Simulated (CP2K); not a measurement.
# C2H4O2 (acetic acid): AM1

Aim: the vertical ionisation energy of C2H4O2 (acetic acid) at AM1, from 2 runs. 

The results are computed with CP2K 2026.2.

2 further runs of the same task are left out: 2 set aside as unsound or not needed.

## 1. The structure to begin with

The species is C2H4O2 (8 atoms), meant as a singlet with charge 0. As SMILES, `CC(=O)O`. Geometry: relaxed at PBE0-D4/def2-TZVP. This is one conformer, not always the lowest.

Bond lengths: C1–C2 1.495 Å, C2–O3 1.200 Å, C2–O4 1.346 Å, C1–H5 1.092 Å, C1–H6 1.092 Å, C1–H7 1.087 Å, O4–H8 0.968 Å. Angles: C1–C2–O3 126.0°, C1–C2–O4 111.6°, O3–C2–O4 122.4°, C2–C1–H5 109.8°, C2–C1–H6 109.8°, C2–C1–H7 109.6°, C2–O4–H8 106.4°, H5–C1–H6 107.3°, H5–C1–H7 110.2°, H6–C1–H7 110.2°.

## 2. The energy at AM1

The input, qs.inp:

```
&GLOBAL
  PROJECT qs
  RUN_TYPE ENERGY
  PRINT_LEVEL MEDIUM
&END

&FORCE_EVAL
  METHOD QUICKSTEP
  &DFT
    CHARGE 0
    MULTIPLICITY 1
    &QS
      METHOD AM1
      EPS_DEFAULT 1.0E-10
      &SE
        &COULOMB
          CUTOFF [angstrom] 50
          RC_RANGE [angstrom] 0
        &END
        &EXCHANGE
          CUTOFF [angstrom] 50
          RC_RANGE [angstrom] 0
        &END
      &END
    &END
    &POISSON
      PERIODIC NONE
      POISSON_SOLVER ANALYTIC
    &END
    ! SCF settings
    &SCF
      SCF_GUESS ATOMIC
      EPS_SCF 1.0E-07
      MAX_SCF 80
      ADDED_MOS 4
      &DIAGONALIZATION
        ALGORITHM STANDARD
      &END
      &MIXING
        METHOD DIRECT_P_MIXING
        ALPHA 0.4
      &END
    &END
    ! extra output
    &PRINT
      &MOMENTS
        PERIODIC F
        REFERENCE COM
        MAX_MOMENT 1
      &END
      &MO ON
        ENERGIES T
        OCCUPATION_NUMBERS T
        NDIGITS 6
        &EACH
          QS_SCF 0
        &END
        ADD_LAST NUMERIC
      &END
      &HIRSHFELD OFF
      &END
    &END
  &END
  &SUBSYS
    ! box in angstrom
    &CELL
      ABC [angstrom] 10.2 11.6 9.7
      PERIODIC NONE
    &END
    &COORD
      C      4.805050     7.033350     4.994150
      C      5.112050     5.628850     5.405350
      O      6.192850     5.202350     5.705350
      O      4.007150     4.859350     5.404750
      H      4.366150     7.037750     3.994650
      H      4.067750     7.464250     5.674050
      H      5.716550     7.624650     5.005950
      H      4.288850     3.975350     5.679150
    &END
  &END
&END
```

Command:

```
OMP_NUM_THREADS=1 cp2k.psmp -i qs.inp -o qs.out
```

What it wrote:

```text
CP2K| version string:                                       CP2K version 2026.2
 CP2K| Input file name                                                    qs.inp

 GLOBAL| Basis set file name                                           BASIS_SET
 GLOBAL| Potential file name                                           POTENTIAL
 GLOBAL| Coordinate file name                                      __STD_INPUT__
 GLOBAL| Method name                                                        CP2K
 GLOBAL| Project name                                                         qs
 GLOBAL| Run type                                                         ENERGY
 GLOBAL| FFT library                                                       FFTW3
 GLOBAL| Diagonalization library                                       ScaLAPACK
 GLOBAL| Global print level                                               MEDIUM
 GLOBAL| Total number of message passing processes                             1
 GLOBAL| Number of threads for this process                                    1
 GLOBAL| CPU model name                                                  UNKNOWN

 CELL| Volume [angstrom^3]:                                          1147.704000
 CELL| Vector a [angstrom]:      10.200     0.000     0.000   |a| =    10.200000
 CELL| Vector b [angstrom]:       0.000    11.600     0.000   |b| =    11.600000
 CELL| Vector c [angstrom]:       0.000     0.000     9.700   |c| =     9.700000
 CELL| Angle (b,c), alpha [degree]:                                    90.000000
 CELL| Angle (a,c), beta  [degree]:                                    90.000000
 CELL| Angle (a,b), gamma [degree]:                                    90.000000
 CELL| Numerically orthorhombic:                                             YES
 CELL| Periodicity                                                          NONE

 GENERATE|  Preliminary Number of Bonds generated:                             0
 GENERATE|  Achieved consistency in connectivity generation.

                                   2008 - 2015

 SEMIEMPIRICAL|                             Coulomb Integral cutoff/taper values
 SEMIEMPIRICAL| Cutoff [a.u.]                                             94.486
 SEMIEMPIRICAL| Taper  [a.u.]                                             94.486
 SEMIEMPIRICAL| Range  [a.u.]                                              0.000

 SEMIEMPIRICAL|                            Exchange Integral cutoff/taper values
 SEMIEMPIRICAL| Cutoff [a.u.]                                             94.486
 SEMIEMPIRICAL| Taper  [a.u.]                                             94.486
 SEMIEMPIRICAL| Range  [a.u.]                                              0.000

 ATOMIC KIND INFORMATION

  1. Atomic kind: C                                     Number of atoms:       2

     Orbital Basis Set                                             Carbon_STO-6G

       Number of orbital shell sets:                                           2
       Number of orbital shells:                                               2
       Number of primitive Cartesian functions:                               12
       Number of Cartesian basis functions:                                    4
       Number of spherical basis functions:                                    4
       Norm type:                                                              2

     AE Potential information for                                         Carbon
       Gaussian exponent of the core charge distribution:               3.373250
       Electronic configuration (s p d ...):                       2   2   0   0

  2. Atomic kind: O                                     Number of atoms:       2

     Orbital Basis Set                                             Oxygen_STO-6G

       Number of orbital shell sets:                                           2
       Number of orbital shells:                                               2
       Number of primitive Cartesian functions:                               12
       Number of Cartesian basis functions:                                    4
       Number of spherical basis functions:                                    4
       Norm type:                                                              2

     AE Potential information for                                         Oxygen
       Gaussian exponent of the core charge distribution:               3.753049
       Electronic configuration (s p d ...):                       2   4   0   0

  3. Atomic kind: H                                     Number of atoms:       4

     Orbital Basis Set                                           Hydrogen_STO-6G

       Number of orbital shell sets:                                           1
       Number of orbital shells:                                               1
       Number of primitive Cartesian functions:                                6
       Number of Cartesian basis functions:                                    1
       Number of spherical basis functions:                                    1
       Norm type:                                                              2

     AE Potential information for                                       Hydrogen
       Gaussian exponent of the core charge distribution:              12.500000
       Electronic configuration (s p d ...):                       1   0   0   0

 MOLECULE KIND INFORMATION

 All atoms are their own molecule, skipping detailed information

 TOTAL NUMBERS AND MAXIMUM NUMBERS

  Total number of            - Atomic kinds:                                   3
                             - Atoms:                                          8
                             - Shell sets:                                    12
                             - Shells:                                        12
                             - Primitive Cartesian functions:                 72
                             - Cartesian basis functions:                     20
                             - Spherical basis functions:                     20

  Maximum angular momentum of the orbital basis functions:                     1

 MODULE QUICKSTEP: ATOMIC COORDINATES IN ANGSTROM

   Atom Kind Element         X             Y             Z       Z(eff)     Mass
      1    1 C     6      4.805050      7.033350      4.994150   4.0000  12.0107
      2    1 C     6      5.112050      5.628850      5.405350   4.0000  12.0107
      3    2 O     8      6.192850      5.202350      5.705350   6.0000  15.9994
      4    2 O     8      4.007150      4.859350      5.404750   6.0000  15.9994
      5    3 H     1      4.366150      7.037750      3.994650   1.0000   1.0079
      6    3 H     1      4.067750      7.464250      5.674050   1.0000   1.0079
      7    3 H     1      5.716550      7.624650      5.005950   1.0000   1.0079
      8    3 H     1      4.288850      3.975350      5.679150   1.0000   1.0079

 SCF PARAMETERS         Density guess:                                    ATOMIC
                        --------------------------------------------------------
                        max_scf:                                              80
                        max_scf_history:                                       0
                        max_diis:                                              4
                        --------------------------------------------------------
                        eps_scf:                                        1.00E-07
                        eps_scf_history:                                0.00E+00
                        eps_diis:                                       1.00E-01
                        eps_eigval:                                     1.00E-05
                        --------------------------------------------------------
                        level_shift [a.u.]:                             0.000000
                        added MOs                                         4    0
                        --------------------------------------------------------
                        Mixing method:                           DIRECT_P_MIXING
                        --------------------------------------------------------
                        No outer SCF

 PW_GRID| Information for grid number                                          1
 PW_GRID| Cutoff [a.u.]                                                      1.0
 PW_GRID| spherical cutoff:                                                   NO
 PW_GRID|   Bounds   1             -4       4                Points:           9
 PW_GRID|   Bounds   2             -4       4                Points:           9
 PW_GRID|   Bounds   3             -4       4                Points:           9
 PW_GRID| Volume element (a.u.^3)   10.62         Volume (a.u.^3)      7745.0906
 PW_GRID| Grid span                                                    FULLSPACE

 POISSON| Solver                                                        ANALYTIC
 POISSON| Periodicity                                                       NONE

 Extrapolation method: initial_guess

 Number of electrons:                                                         24
 Number of occupied orbitals:                                                 12
 Number of molecular orbitals:                                                16

 Number of orbital functions:                                                 20
 Number of independent orbital functions:                                     20

 SCF WAVEFUNCTION OPTIMIZATION

  Step     Update method      Time    Convergence         Total energy    Change
  ------------------------------------------------------------------------------
     1 P_Mix/Diag. 0.40E+00    0.0     0.75486962       -28.5996602122 -2.86E+01
     2 P_Mix/Diag. 0.40E+00    0.0     0.47797911       -30.7579439021 -2.16E+00
     3 P_Mix/Diag. 0.40E+00    0.0     0.30053219       -32.3012646319 -1.54E+00
     4 P_Mix/Diag. 0.40E+00    0.0     0.19475790       -33.3234570761 -1.02E+00
     5 P_Mix/Diag. 0.40E+00    0.0     0.13125140       -33.9740536505 -6.51E-01
     6 P_Mix/Diag. 0.40E+00    0.0     0.08825482       -34.3790399139 -4.05E-01
     7 DIIS/Diag.  0.88E-02    0.0     0.08605429       -34.6279008405 -2.49E-01
     8 DIIS/Diag.  0.11E-02    0.0     0.00391420       -35.0123718718 -3.84E-01
     9 DIIS/Diag.  0.30E-02    0.0     0.00651854       -35.0123253702  4.65E-05
    10 DIIS/Diag.  0.20E-02    0.0     0.00409174       -35.0123535140 -2.81E-05
    11 DIIS/Diag.  0.58E-03    0.0     0.00094048       -35.0123835843 -3.01E-05
    12 DIIS/Diag.  0.86E-04    0.0     0.00013601       -35.0123847122 -1.13E-06
    13 DIIS/Diag.  0.27E-04    0.0     0.00009525       -35.0123847468 -3.46E-08
    14 DIIS/Diag.  0.54E-05    0.0     0.00001420       -35.0123847540 -7.17E-09
    15 DIIS/Diag.  0.21E-05    0.0     0.00000536       -35.0123847542 -1.62E-10
    16 DIIS/Diag.  0.57E-06    0.0     0.00000145       -35.0123847542 -3.11E-11
    17 DIIS/Diag.  0.12E-06    0.0     0.00000014       -35.0123847542 -2.42E-12
    18 DIIS/Diag.  0.67E-07    0.0     0.00000015       -35.0123847542 -7.82E-14
    19 DIIS/Diag.  0.59E-07    0.0     0.00000022       -35.0123847542  7.11E-15
    20 DIIS/Diag.  0.29E-07    0.0     0.00000009       -35.0123847542 -7.11E-14

  *** SCF run converged in    20 steps ***

  Core-core repulsion energy [eV]:                           1591.13867014974221
  Core Hamiltonian energy [eV]:                             -1553.21222035160577
  Two-electron integral energy [eV]:                        -1981.32378215658082
  Electronic energy [eV]:                                   -2543.87411142989640

  Total energy [eV]:                                         -952.73544128015408

  Atomic reference energy [eV]:                               948.44018885249727
  Heat of formation [kcal/mol]:                               -99.05088190584375

 MO| EIGENVALUES AND OCCUPATION NUMBERS
 MO|
 MO|  Index      Eigenvalue [a.u.]        Eigenvalue [eV]             Occupation
 MO|      1              -1.519372             -41.344227               2.000000
 MO|      2              -1.370083             -37.281856               2.000000
 MO|      3              -1.158063             -31.512498               2.000000
 MO|      4              -0.827993             -22.530835               2.000000
 MO|      5              -0.703100             -19.132322               2.000000
 MO|      6              -0.644485             -17.537333               2.000000
 MO|      7              -0.625346             -17.016530               2.000000
 MO|      8              -0.535245             -14.564761               2.000000
 MO|      9              -0.513555             -13.974539               2.000000
 MO|     10              -0.505722             -13.761393               2.000000
 MO|     11              -0.463687             -12.617568               2.000000
 MO|     12              -0.427869             -11.642901               2.000000
 MO|     13               0.041983               1.142418               0.000000
 MO|     14               0.090082               2.451252               0.000000
 MO|     15               0.138197               3.760527               0.000000
 MO|     16               0.147014               4.000453               0.000000
 MO| Sum:                                                              24.000000
 MO| E(Fermi):           -0.427869 a.u.        -11.642901 eV
 MO| Band gap:            0.469852 a.u.         12.785319 eV

 POPULATION ANALYSIS

  # Atom   Element   Kind        Atomic population                    Net charge
       1      C         1                 4.229454                     -0.229454
       2      C         1                 3.690722                      0.309278
       3      O         2                 6.343535                     -0.343535
       4      O         2                 6.303483                     -0.303483
       5      H         3                 0.889843                      0.110157
       6      H         3                 0.889849                      0.110151
       7      H         3                 0.887971                      0.112029
       8      H         3                 0.765144                      0.234856
 # Total charge                          24.000000                      0.000000

 SE_DIPOLE| Dipole type                                             non-periodic
 SE_DIPOLE| Moment [a.u.]           0.52479579      -0.30183992       0.16980601
 SE_DIPOLE| Moment [Debye]          1.33389773      -0.76720048       0.43160378
 SE_DIPOLE| Derivative [a.u.]       0.00000000       0.00000000       0.00000000

 ENERGY| Total FORCE_EVAL ( QS ) energy [hartree]            -35.012384754206558

 MEMORY| Estimated peak process memory [MiB]                                 138

 -------------------------------------------------------------------------------
 ----                             MULTIGRID INFO                            ----
 -------------------------------------------------------------------------------
 total grid count     :           930              cutoff [a.u.]            1.00

 -------------------------------------------------------------------------------
 -                                                                             -
 -                                T I M I N G                                  -
 -                                                                             -
 -------------------------------------------------------------------------------
 SUBROUTINE                       CALLS  ASD         SELF TIME        TOTAL TIME
                                MAXIMUM       AVERAGE  MAXIMUM  AVERAGE  MAXIMUM
 CP2K                                 1  1.0    0.003    0.003    0.037    0.037
 qs_energies                          1  2.0    0.000    0.000    0.030    0.030
 scf_env_do_scf                       1  3.0    0.000    0.000    0.029    0.029
 scf_env_do_scf_inner_loop           20  4.0    0.001    0.001    0.029    0.029
 qs_scf_new_mos                      20  5.0    0.000    0.000    0.020    0.020
 calculate_dm_sparse                 20  6.0    0.000    0.000    0.012    0.012
 cp_dbcsr_plus_fm_fm_t               20  7.0    0.000    0.000    0.012    0.012
 dbcsr_multiply_generic              20  8.0    0.001    0.001    0.009    0.009
 qs_ks_update_qs_env                 20  5.0    0.000    0.000    0.006    0.006
 rebuild_ks_matrix                   20  6.0    0.000    0.000    0.005    0.005
 build_se_fock_matrix                20  7.0    0.000    0.000    0.005    0.005
 make_m2s                            40  9.0    0.000    0.000    0.005    0.005
 build_fock_matrix_coulomb           20  8.0    0.001    0.001    0.004    0.004
 dbcsr_finalize                     353 10.2    0.001    0.001    0.003    0.003
 qs_init_subsys                       1  2.0    0.001    0.001    0.003    0.003
 -------------------------------------------------------------------------------

 -------------------------------------------------------------------------------
```

Run time: 0.29 s. Hardware: 1 thread of Arm Neoverse V1, shared host.

(Part 1 of 2 ends here.)
